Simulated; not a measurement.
Total energies of C$_{2}$H$_{2}$FN (`FC1C=N1`).

```tsv
atom	x (Å)	y (Å)	z (Å)
F1	-0.6306	-1.5559	-0.0951
C2	-0.4701	-0.2136	-0.2515
C3	0.5832	0.4452	0.4342
N4	0.8264	0.2256	-0.7826
H5	-1.3862	0.2421	-0.6099
H6	1.0773	0.8566	1.3048
```

Total charge 0; spin multiplicity 1. All single points use the PBE0-D4/def2-TZVP geometry. Basis def2-TZVPP, the Gaussian-basis code of the program.

RPA on PBE orbitals: Hartree–Fock energy of these orbitals -230.75503 Eh, correlation -1.16375 Eh (frozen core).

```tsv
functional	energy without D4 (Eh)	D4 term (kJ/mol)
LDA (SPW92)	-230.23685	–
PBE	-231.76952	-7.6
revPBE	-231.95643	-29.4
BLYP	-231.97387	-17.7
r2SCAN	-231.90354	-1.8
B97M-V	-231.97819	–
PBE0	-231.77087	-6.2
B3LYP	-232.02100	-12.2
r2SCANh	-231.88985	-1.8
r2SCAN0	-231.87024	-2.0
HSE06 (plane-wave form)	-231.75993	-5.6
BHLYP	-231.89992	-8.1
CAM-B3LYP	-231.93189	-6.1
LC-ωPBE	-231.87651	–
```

Q: Give the same for ωB97X-V, ωB97M-V, B2PLYP, PBE-QIDH. (An estimate is asked.)

A: The calculation gave: 
```json
{"functional": "ωB97X-V", "energy without D4 (Eh)": "-231.94798", "D4 term (kJ/mol)": "–"}
{"functional": "ωB97M-V", "energy without D4 (Eh)": "-231.95227", "D4 term (kJ/mol)": "–"}
{"functional": "B2PLYP", "energy without D4 (Eh)": "-231.85897", "D4 term (kJ/mol)": "–"}
{"functional": "PBE-QIDH", "energy without D4 (Eh)": "-231.73364", "D4 term (kJ/mol)": "–"}
```

B3LYP takes the VWN-RPA correlation (the form of Gaussian; ORCA's B3LYP/G). HSE06 is the plane-wave form, built on full-range PBE exchange. The double hybrids freeze the cores in their second-order part.

LC-ωPBE has ω = 0.4 bohr⁻¹.

Wall times of runs on this molecule (6 atoms): PBE0-D4/def2-TZVPP single point, 1.4 s; LC-wPBE/def2-TZVPP single point, 1.5 s; wB97X-V/def2-TZVPP single point, 4.5 s; wB97M-V/def2-TZVPP single point, 6 s; PBE0-D4/def2-TZVP relaxation, 13 s; PBE0-D4/def2-TZVP vibrational analysis, 44 s. They ran on 2 threads of Arm Neoverse V1. The hosts were shared with other jobs. The program was a development build.
